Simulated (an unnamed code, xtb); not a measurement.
One start relaxed at several levels (xtb for GFN2-xTB, else the unnamed code in def2-TZVP; correlated levels with the program's default frozen cores; the unnamed code runs restricted): methylamine (intended: SMILES CN), positions of C1 and N2 exchanged.

```xyz
7

C     -0.0421     0.4132    -0.8001
N     -0.0717    -0.4093     0.3930
H      0.4401    -1.3477     0.1810
H     -1.1093    -0.6320     0.6361
H      0.4002     0.0458     1.2782
H      0.9152     0.6436    -1.0495
H     -0.5325     1.2863    -0.6387
```
Charge 0, spin multiplicity 1.

CCSD(T) started from a stationary point reached with frozen-core MP2/def2-TZVP. Bonds lost and formed are counted against the intended structure: the exchange itself gives the connectivity of the ylide [CH2-][NH3+], and all three levels keep it. Bonds are judged by distance (1.2 times the sum of covalent radii, 1.32 for bridging hydrogen, 1.5 where pieces are held stiffly; atoms across a flat four-ring of two O, N, S or halogen bridges, and doubly bridged s-block atoms, are not joined).

```
level     first stationary point  lowering from it (kcal/mol)                                                                      final structure  point group  C–N bonds (Å)  C–H bonds (Å)   N–H bonds (Å)  lowest mode (cm⁻¹)  rough cost (core-s, shared machine)
--------  ----------------------  ---------------------------  -----------------------------------------------------------------------------------  -----------  -------------  -------------  --------------  ------------------  -----------------------------------
GFN2-xTB                 minimum                          0.0  lost C–H, C–H, C–H, N–H …; formed C–H, C–H, N–H, N–H … (bonds: 2 C–H, 1 C–N, 3 H–N)           Cs          1.548          1.109  1.019 to 1.037                 344                                    -
MP2                      minimum                          0.0  lost C–H, C–H, C–H, N–H …; formed C–H, C–H, N–H, N–H … (bonds: 2 C–H, 1 C–N, 3 H–N)           Cs          1.545          1.097  1.016 to 1.028                 334                                   90
CCSD(T)                  minimum                          0.0                                                                         [CH2-][NH3+]           Cs          1.566          1.102  1.018 to 1.029                 326       700 (from a pre-relaxed start)
```

GFN2-xTB: Another start of this set ends 77.4 kcal/mol lower at this level (the intended structure, SMILES CN; Cs).
MP2: Another start of this set ends 66.2 kcal/mol lower at this level (the intended structure, SMILES CN; Cs).
CCSD(T): Another start of this set ends 65.5 kcal/mol lower at this level (the intended structure, SMILES CN; Cs).
